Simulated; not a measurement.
**GeTe (R3m, No. 160, 2 atoms in the cell): band gap by level of theory**

No measured value is used here.

```
level (code)      value (eV)
----------------  ----------
HSE06          0.63
PBE0            [?]
r²SCAN0        1.15
```

Task: Some entries are withheld; supply them.

Result: 
- PBE0, value (eV): 1.13

Computed values are for a static lattice. Levels without +SOC have no spin–orbit coupling; where heavier elements are present it shifts gaps, mostly down, and can invert bands.  Values are at the PBEsol cell. Cutoffs differ between the levels. The program's density-functional and Hartree–Fock values are scalar-relativistic unless marked +SOC, with PAW data made under PBE.
